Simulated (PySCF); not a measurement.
Spectrum to structure. Method used: TDDFT CAM-B3LYP/def2-SVPD, vertical, gas phase, core orbitals frozen in the response (PySCF). Geometries: PBE0-D3(BJ)/def2-SVP, one conformer each.

```csv
state,E (eV),f
S1,5.61,0.0005
S2,6.19,0.045
S3,6.51,0.0097
S4,6.84,0.025
S5,7.16,0.0031
S6,7.42,0.024
S7,7.89,0.018
S8,7.97,0.043
S9,8.04,0.057
S10,8.15,0.068
```

Triplets computed (Tamm–Dancoff): 5.17, 5.95, 6.07, 6.64 eV.

Question: Which candidate is it?
A. `C1C(=O)CCC=1`
B. `C=C/C=C/C=O`
C. `CCSC(C)C`

Answer: C. Its S1, at 5.61 eV, is the highest among the candidates; the nearest of the others has S1 at 4.01 eV. S1 is HOMO→LUMO+1 (68%), HOMO→LUMO+4 (13%). Löwdin shares by element: HOMO sulfur 70%, carbon 17% or more; LUMO carbon 27% or more, sulfur 13%, hydrogen 6% or more (atoms not listed hold the other 54%). At the same level the other candidates give, for their lowest levels:
- `O=C1C=CCC1`: 4.01 eV (f 0.000); 6.21 eV (f 0.322); 6.95 eV (f 0.000); 7.19 eV (f 0.017); 7.60 eV (f 0.008); T1 3.56 eV; HOMO -8.63, LUMO -0.27 eV
- `C=C/C=C/C=O`: 3.72 eV (f 0.000); 5.15 eV (f 0.856); 6.78 eV (f 0.001); 7.04 eV (f 0.000); 7.12 eV (f 0.017); T1 2.77 eV; HOMO -8.68, LUMO -1.28 eV

Shape of the structure used: `[CH3:1][CH2:2][S:3][CH:4]([CH3:5])[CH3:6]`: C1–C2–S3–C4 66°, C2–S3–C4–C5 64°.

Timing: 3 timed runs behind this (TDDFT CAM-B3LYP/def2-SVPD; inputs of 12 to 18 atoms) took 70 to 86 s of wall time each, on one thread (processor not recorded).
